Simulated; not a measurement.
The input, for the program:

```yaml
crystal:
  periodic: [false, false, false]
  atoms:
    - {symbol: Si, position_ang: [0.000000, 0.000000, 0.020191]}
    - {symbol: N, position_ang: [0.000000, 0.000000, -1.331229]}
    - {symbol: H, position_ang: [0.000000, 0.000000, 1.311038]}
basis:
  gaussian: {orbitals: def2-mTZVP}
correlation: {active_space: {ras: {orbitals: [5, 0, 33], electrons: 11, max_holes: 2, max_particles: 2}, fixed_orbitals: true}}
output: {forces: true}
```

```sh
$ dft run in.yaml --threads 1 --pin off --events-out ev --progress --plain --max-ram 2393MiB
```

Question: How does this run end?

Answer: Stopped by an error. The input was made wrong on purpose (electron count of the space is wrong), so the run isn't a sound calculation of what was asked.
```
373 factors; integrals over basis functions are off by at most 1.3e-3 eV
mean field evaluation 1: about -9346.3506 eV, gradient 5.6e1 eV
mean field evaluation 2: about -9346.3537 eV, gradient 5.6e1 eV
mean field evaluation 4: about -9353.8079 eV, gradient 5.2e0 eV
mean field evaluation 8: about -9353.9405 eV, gradient 1.5e-1 eV
mean field -9353.94077813 eV, -343.7509832674 hartree, gradient 5.1e-6 eV, S^2 0.000000; 0 other end points of the search recorded, 0 dependent functions left out
reference -9353.94077813 eV, -343.7509832674 hartree; 11, 11 occupied and 33, 33 virtual orbitals, 373 factors
Error: 11 electrons in 38 orbitals form no window around the highest filled level of the reference
```

The run behind this (3 atoms in its input) lasted 0.18 s of wall time on one thread of Arm Neoverse V1. The host was shared with other jobs. The program was a development build.
